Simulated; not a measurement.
System: Cr, charge 1, sextet.

Wanted: second ionisation energy (Cr++ (quintet) against Cr+ (sextet)), in eV. Open shells are spin-unrestricted; no spin-orbit coupling. The -DK rows use spin-free X2C, correlate 3s3p of the metal (1s2s2p frozen) and give its partners the cc-pVXZ-DK valence sets. CBS(X,Y): correlation extrapolated as X^-3, Hartree-Fock from the larger set. A bracket is a step between two methods taken in the basis named. Functionals run without relativity, which enters their misses. Open-shell metal atoms are single determinants of the lowest configuration found, not pure terms.

Measured: 16.49 eV (NIST values in pymatgen's periodic table), between the lowest fine-structure levels.

| level | program | second ionisation energy (eV) | error against that value |
|---|---|---|---|
| HF/cc-pwCVQZ-DK | unnamed code | 14.99 | -1.50 |
| PBE/def2-TZVPD | unnamed code | 17.24 | 0.75 |
| wB97X-V/def2-TZVPD | unnamed code | 16.60 | 0.11 |
| MP2/CBS(cc-pwCVTZ-DK,cc-pwCVQZ-DK) | unnamed code | 16.85 | 0.36 |
| CCSD/cc-pwCVTZ-DK | unnamed code | 16.30 | -0.19 |
| CCSD/cc-pwCVQZ-DK | unnamed code | 16.37 | -0.12 |
| CCSD(T)/cc-pwCVQZ-DK | unnamed code | 16.46 | -0.03 |
| CCSDT(Q)/cc-pwCVTZ-DK | unnamed code | 16.38 | -0.11 |
| CCSD(T)/CBS(cc-pwCVTZ-DK,cc-pwCVQZ-DK) + [CCSDT(Q) - CCSD(T)]/cc-pwCVTZ-DK | unnamed code | 16.52 | 0.03 |

The program is a first-principles code.
